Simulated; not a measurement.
**CHSi (doublet): trial inputs and their diagnosis at distance Si1–H3 = 1.331 Å**

2 inputs are run for CHSi (doublet) as typed; the log has to tell whether the result can be used and what must change.

Method: the settings change from run to run; program: unnamed code, Gaussian basis.

### 1 The geometry

The geometry derives from a PBE0/def2-TZVP stationary point (not a proven minimum). One bond is set to the value named and the two fragments are kept rigid.

3 atoms, charge 0, spin multiplicity 2.

Atoms are counted from 1 here; the program's logs count them from 0.

Bond lengths: Si1–C2 1.726 Å, Si1–H3 1.331 Å. Angles: C2–Si1–H3 180.0°.

### 2 Input 1

File in.yaml:

```yaml
crystal:
  periodic: [false, false, false]
  atoms:
    - {symbol: Si, position_ang: [0.000000, 0.000000, 0.131757]}
    - {symbol: C, position_ang: [0.000000, 0.000000, -1.594513]}
    - {symbol: H, position_ang: [0.000000, 0.000000, 1.462757]}
basis:
  gaussian: {orbitals: 6-31G}
magnetization: {spin_polarized: false, initial_magnetization: 1}
hamiltonian: {xc: pbe}
correlation: {method: fic_mrcisd_q, electrons: valence, active_space: {window: {electrons: 3, orbitals: 3}}}
```

Command:

```sh
dft run in.yaml --threads 1 --pin off --events-out ev --progress --plain --max-ram 2393MiB
```

What it wrote:

```text
Error: invalid value for `correlation.active_space`: it starts from restricted Hartree–Fock orbitals; set hamiltonian.xc: hf without magnetization.spin_polarized
```

Wall time 0.03 s (1 thread of Arm Neoverse V1, shared host).

What is wrong: The run was refused. An active space is asked on a functional's orbitals. Fix: start from Hartree-Fock.

### 3 Input 2

File in.yaml:

```yaml
crystal:
  periodic: [false, false, false]
  atoms:
    - {symbol: Si, position_ang: [0.000000, 0.000000, 0.131757]}
    - {symbol: C, position_ang: [0.000000, 0.000000, -1.594513]}
    - {symbol: H, position_ang: [0.000000, 0.000000, 1.462757]}
basis:
  gaussian: {orbitals: 6-31G, fitting: {mean_field: def2-universal-jkfit}}
magnetization: {spin_polarized: false, initial_magnetization: 1}
correlation: {method: ccsdt, electrons: outside_noble_gas}
scf: {lower_state_search: off}
frozen_core: true
```

Same command.

What it wrote:

```text
Error: YAML parse error: error: line 12 column 1: unknown field `frozen_core`, expected one of crystal, accuracy, basis, kpoints, hamiltonian, magnetization, projection, total_charge, correlation, batch, efield, external_charges, scf, relax, neb, saddle, md, ramp, phonons, dielectric, real_time, elastic, magnetic_configurations, gw, evaluate, workflow, output, checkpoint, execution
  --> <input>:12:1
   |
10 | correlation: {method: ccsdt, electrons: outside_noble_gas}
11 | scf: {lower_state_search: off}
12 | frozen_core: true
   | ^ unknown field `frozen_core`, expected one of crystal, accuracy, basis, kpoints, hamiltonian, magnetization, projection, total_charge, correlation, batch, efield, external_charges, scf, relax, neb, saddle, md, ramp, phonons, dielectric, real_time, elastic, magnetic_configurations, gw, evaluate, workflow, output, checkpoint, execution
```

Wall time 0.03 s (1 thread of Arm Neoverse V1, shared host).

What is wrong: The run was refused. The input holds a key that the program doesn't read here. Cure: remove it or spell it as the reference does.

### 4 How the runs ended

```tsv
input	level	ended	cause	time
1	MRCISD+Q(3,3)/6-31G	refused	an active space is asked on a functional's orbitals	0.03 s
2	CCSDT on ROHF/6-31G	refused	the input holds a key that the program doesn't read here	0.03 s
```

2 refused.
